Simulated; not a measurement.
Input file:

```yaml
crystal:
  periodic: [false, false, false]
  atoms:
    - {symbol: In, position_ang: [0.000000, -0.018790, 0.000553]}
    - {symbol: H, position_ang: [0.000000, 2.333049, -0.068435]}
    - {symbol: H, position_ang: [0.000000, -0.144290, -1.663229]}
    - {symbol: H, position_ang: [0.000000, -0.048336, 1.668675]}
basis:
  gaussian: {orbitals: def2-SVP, fitting: {mean_field: def2-universal-jkfit}}
total_charge: 1
magnetization: {spin_polarized: false, initial_magnetization: 1}
correlation: {method: fic_mrcisd_q, electrons: outside_noble_gas, active_space: {window: {electrons: 1, orbitals: 2}, states: [{multiplicity: 2, weights: [1, 1, 1]}]}}
```

```sh
$ dft run in.yaml --threads 1 --pin off --events-out ev --progress --plain --max-ram 2393MiB
```

Output:

```
272 factors; integrals over basis functions are off by at most 5.3e-1 eV
mean field evaluation 1: about -5185.2724 eV, gradient 8.2e0 eV
mean field evaluation 2: about -5186.0896 eV, gradient 2.7e0 eV
mean field evaluation 4: about -5186.1743 eV, gradient 1.2e-1 eV
mean field -5186.17440717 eV, -190.5883941483 hartree, gradient 3.7e-7 eV, S^2 0.750000; 0 other end points of the search recorded, 0 dependent functions left out
reference -5186.17440717 eV, -190.5883941483 hartree; 12, 11 occupied and 29, 30 virtual orbitals, 272 factors
Error: 3 states are sought, and the space of determinants holds 2 states of this symmetry and spin
```

The run gave no result to rely on (stopped by an error).

Ran on 1 thread of Intel Xeon 6975P-C, shared host: 1.2 s wall, 0.18 GiB peak host memory.
